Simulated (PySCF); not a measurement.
**Shieldings and the share of exact exchange**

Molecule: SMILES c1cnncn1, C3H3N3.

Geometry:
| atom | x (Å) | y (Å) | z (Å) |
| --- | --- | --- | --- |
| C1 | -0.748 | -0.713 | 0.293 |
| C2 | -1.001 | 0.645 | 0.080 |
| N3 | -0.033 | 1.476 | -0.283 |
| N4 | 1.184 | 0.997 | -0.441 |
| C5 | 1.387 | -0.300 | -0.230 |
| N6 | 0.472 | -1.198 | 0.136 |
| H7 | -1.545 | -1.405 | 0.593 |
| H8 | -1.998 | 1.079 | 0.202 |
| H9 | 2.414 | -0.651 | -0.375 |

GIAO shieldings (ppm, equivalent atoms averaged) in PySCF 2.14 on the PBE0-D3(BJ)/def2-SVP geometry, basis pcSseg-2, gas phase, non-relativistic:

| functional | exact exchange (%) | σ(N3) |
| --- | --- | --- |
| BLYP | 0 | -242.6 |
| BP86 | 0 | -233.6 |
| PBE | 0 | -235.8 |
| B3LYP | 20 | -247.9 |
| mPW1PW91 | 25 | -242.6 |
| BHandHLYP | 50 | -256.7 |
| HF | 100 | -274.2 |

Question: Fit each shielding as a line in the percentage of exact exchange.

Answer: σ(N3) = -237.3 − 0.37 x (rms 3.2 ppm). The functionals also differ in their semilocal parts, which the line can't hold; Hartree–Fock has no correlation at all.

Question: What does the line predict for PBE0 (25 %), and what does the run give?

Answer: σ(N3): -246.6 predicted, -241.6 computed ppm.

Run times: 8 timed runs behind this (inputs of 9 atoms) needed 13 to 44 s of wall time each (median 31 s), on one thread of Arm Neoverse N1 or Arm Neoverse V1 (where recorded). Of these: HF/pcSseg-2 NMR shielding, 13 s; mPW1PW91/pcSseg-2 NMR shielding, 44 s. This isn't a like-for-like benchmark. Some hosts were shared with other jobs.
